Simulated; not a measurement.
A small benchmark: atomisation enthalpy at 298 K

10 molecules with nitrogen; the atomisation enthalpy at 298 K in kJ/mol, computed less measured. Shapes, held fixed at every level: PBE0-D4/def2-TZVP. Flexible molecules stand in one conformer, not always the lowest. Thermal terms are harmonic and unscaled (PBE0-D4/def2-TZVP); the spin-orbit lowering of the free atoms is taken from their spectra. Programs: an electronic-structure code. Measured values: Active Thermochemical Tables, CRC Handbook of Chemistry and Physics.

Levels: A = SPW92/def2-TZVPP; B = r2SCAN-D4/def2-TZVPP; C = MP2/def2-TZVPP; D = CCSD/def2-TZVPP.

| molecule | from tabulated heats | A | B | C | D |
| --- | --- | --- | --- | --- | --- |
| C2N2 (bisisocyanide) | 1766 | +435 | -7 | +3 | -170 |
| NH3 (ammonia) | 1172 | +158 | -19 | -43 | -53 |
| N2H3 (hydrazinyl radical) | 1374 | +297 | +2 | -65 | -94 |
| H3NO (hydroxylamine) | 1419 | +293 | -17 | -38 | -89 |
| C2H3N (isocyanomethane) | 2397 | +359 | -26 | -39 | -136 |
| C3H5N (isocyanoethane) | 3571 | +528 | -19 | -47 | -172 |
| C3H7N (cyclopropylamine) | 4072 | +636 | +1 | -57 | -172 |
| C3H7NO (dimethylformamide) | 4591 | +769 | +13 | -47 | -212 |
| C4H9NO (SMILES CCCC(N)=O) | 5833 | +919 | +7 | -68 | -258 |
| C4H11N (tert-butylamine) | 5859 | +821 | -11 | -99 | -218 |

Task: Which level does best on this set, which worst, and which err to one side?

Result: 
```tsv
level	kind	mean error	mean absolute error	worst case
SPW92/def2-TZVPP	LDA	+521.5	521.5	C4H9NO
r2SCAN-D4/def2-TZVPP	meta-GGA	-7.6	12.2	C2H3N
MP2/def2-TZVPP	perturbation theory	-50.0	50.6	C4H11N
CCSD/def2-TZVPP	coupled cluster or CI	-157.4	157.4	C4H9NO
```

On this set r2SCAN-D4/def2-TZVPP has the smallest mean absolute error and SPW92/def2-TZVPP the largest. SPW92/def2-TZVPP is too high in 10 of 10; MP2/def2-TZVPP is too low in 9 of 10; CCSD/def2-TZVPP is too low in 10 of 10. Heats of the atoms come from ATcT where it has them. The tabulated value of C2H3N is in doubt (older tables, estimates, or at odds with other calculations) and kept here. Over the 9 molecules whose values aren't doubted the mean absolute errors are A 539.6; B 10.7; C 51.9; D 159.8. For SPW92/def2-TZVPP and CCSD/def2-TZVPP the error tends to grow with the atomisation enthalpy. Correlated wave functions converge slowly with the basis. CCSD also lacks the triples, which bind further. Open shells run unrestricted. The set is small.

Timing: 40 timed runs behind this (inputs of 4 to 16 atoms) took 0.3 s to 10 min of wall time each (median 2.7 s), on 2 to 4 threads of various AMD EPYC, Arm Neoverse and Intel Xeon processors (where recorded), plus one NVIDIA H100 GPU for 4 of the runs. Among them: r2SCAN-D4/def2-TZVPP single point (10 runs), 0.85 to 6.5 s each on 2 to 4 threads, plus one NVIDIA H100 GPU for one of the runs; PBE0-D4/def2-TZVP vibrational analysis (10 runs), 6.5 s to 5.1 min each on 2 to 4 threads, plus one NVIDIA H100 GPU for one of the runs. Each time covers all that its run computed. Some hosts and some GPUs were shared with other jobs. The program was a development build.
